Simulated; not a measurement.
## Cm, dhcp: geometry optimisation

These are results of DFT, PBEsol, plane waves (420 eV) with PAW, scalar-relativistic, not measurements. (PAW data from PBE, frozen cores regenerated.)

k-point mesh 11×11×3, Fermi-Dirac smearing 0.05 eV, starting moments 7.00 ×2, -7.00 ×2 μB. The volume is held at 95.0 % of the element's usual volume; shape and atoms relax.

Starting structure:

```xyz
4
Lattice="3.4286 0.0000 0.0000 -1.7143 2.9693 0.0000 0.0000 0.0000 11.1979" Properties=species:S:1:pos:R:3 pbc="T T T"
Cm    0.0000    0.0000    0.0000
Cm    0.0000    0.0000    5.5989
Cm    0.0000    1.9795    2.7995
Cm    1.7143    0.9898    8.3984
```

Problem. What cell and pressure does it end with?

Solution. P6_3/mmc (spin ignored) with a = 3.469 Å, c = 10.936 Å (c/a = 3.152), at -1.5 GPa.

Problem. How much energy does the relaxation gain?

Solution. 5.8 meV per atom.

Path of the relaxation (the plane waves are chosen anew near the end, which can shift the energy a little):

| step | E − E(final) (meV/atom) | V (Å³/atom) | P (GPa) | max force (eV/Å) |
| --- | --- | --- | --- | --- |
| 0 | 5.82 | 28.500 | -1.36 | 0.000 |
| 1 | -0.01 | 28.500 | -1.48 | 0.000 |
| 2 | 0.00 | 28.500 | -1.48 | 0.000 |

Problem. Which magnetic state does it end in?

Solution. ferrimagnetic, largest moment 6.88 μB in the atomic sphere; moments 6.88 ×2, -6.81 ×2 μB.

Open f shells have many self-consistent states, so the state found may not be the lowest.

The PBEsol relaxation behind this (4 atoms in its input) took 37 s on 4 threads (processor not recorded). The program was a development build.
